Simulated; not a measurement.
The input, for the program:

```yaml
crystal:
  periodic: [false, false, false]
  atoms:
    - {symbol: Si, position_ang: [0.000000, 0.000000, 0.000000]}
    - {symbol: P, position_ang: [0.000000, 0.000000, 3.127000]}
basis:
  gaussian: {orbitals: 6-31G}
total_charge: 1
magnetization: {spin_polarized: true, initial_magnetization: 0}
hamiltonian: {xc: {name: PBE}}
output: {orbitals: {seedname: orbitals}}
```

```sh
$ dft run in.yaml --threads 1 --pin off --events-out ev --progress --plain --max-ram 2393MiB
```

Output:

```
280 factors; integrals over basis functions are off by at most 1.2e-4 eV
mean field evaluation 1: about -17134.6774 eV, gradient 2.2e1 eV
mean field evaluation 2: about -16995.5393 eV, gradient 7.1e1 eV
mean field evaluation 4: about -17141.9133 eV, gradient 7.1e0 eV
mean field evaluation 8: about -17142.7448 eV, gradient 3.2e0 eV
mean field evaluation 16: about -17142.8423 eV, gradient 5.0e-2 eV
mean field evaluation 32: about -17143.5932 eV, gradient 1.8e-3 eV
mean field evaluation 64: about -17134.6774 eV, gradient 2.2e1 eV
mean field evaluation 96: about -17142.5743 eV, gradient 3.7e0 eV
mean field evaluation 128: about -17140.9152 eV, gradient 1.2e1 eV
mean field evaluation 160: about -17143.0961 eV, gradient 2.3e-1 eV
mean field evaluation 192: about -17142.5170 eV, gradient 4.9e0 eV
mean field evaluation 224: about -17143.4761 eV, gradient 1.1e0 eV
mean field evaluation 256: about -17142.8679 eV, gradient 2.4e-1 eV
mean field -17143.59323675 eV, -630.0154311056 hartree, gradient 3.1e-6 eV, S^2 1.000001; 21 other end points of the search recorded, 0 dependent functions left out
reference -17143.59326504 eV, -630.0154321454 hartree; 14, 14 occupied and 12, 12 virtual orbitals, 280 factors
Total energy: -17143.59326504 eV, -630.0154321454 hartree
```

Ran on 1 thread of AMD EPYC 9R45, shared host: 2.9 s wall, 0.15 GiB peak host memory.
